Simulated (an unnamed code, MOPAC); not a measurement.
System: trans-1,3-butadiene, C4H6 (charge 0, singlet). SMILES: C=CC=C
Structure (B3LYP-D3(BJ)/def2-TZVP (unnamed code) minimum search):
```
C
C 1 1.3340
H 2 1.0816 1 121.71
H 2 1.0839 3 116.96 1 -180.00
H 1 1.0866 2 119.46 3 0.00
C 1 1.4517 5 116.32 2 -180.00
C 6 1.3340 1 124.23 5 0.00
H 7 1.0816 6 121.71 1 -180.00
H 7 1.0839 8 116.96 6 180.00
H 6 1.0866 7 119.46 8 0.00
```
Charge 0, spin multiplicity 1.

Wanted: vertical ionisation energy to the doublet, in eV. Conventions: no dispersion term unless named; non-relativistic; open shells spin-unrestricted; 6-311+G** with 5d; spin-orbit terms left out; each state is the SCF solution reached for its charge and spin. Ab initio and DFT rows: single points at B3LYP-D3(BJ) geometries (unnamed code). Semi-empirical rows: differences of heats of formation at the shared geometry for vertical values.

```csv
species,coefficient,"E at B3LYP/6-311+G** (unnamed code), Eh","E at wB97M-V/def2-TZVPD (unnamed code), Eh","heat of formation at AM1 (MOPAC), kcal/mol"
"charge 1, doublet",+1,-155.71312,-155.63386,237.75
"charge 0, singlet",-1,-156.04073,-155.96256,30.71
```

 1 Eh = 27.2114 eV and 1 eV = 23.0605 kcal/mol.

Q: Work the quantity out at each level.

A: 
- B3LYP/6-311+G**: the sum of coefficient times E is 0.32761 Eh, or 8.915 eV. Result: 8.91 eV.
- wB97M-V/def2-TZVPD: the sum of coefficient times E is 0.32870 Eh, or 8.944 eV. Result: 8.94 eV.
- AM1: the sum of coefficient times heat of formation is 207.04 kcal/mol, or 8.98 eV.
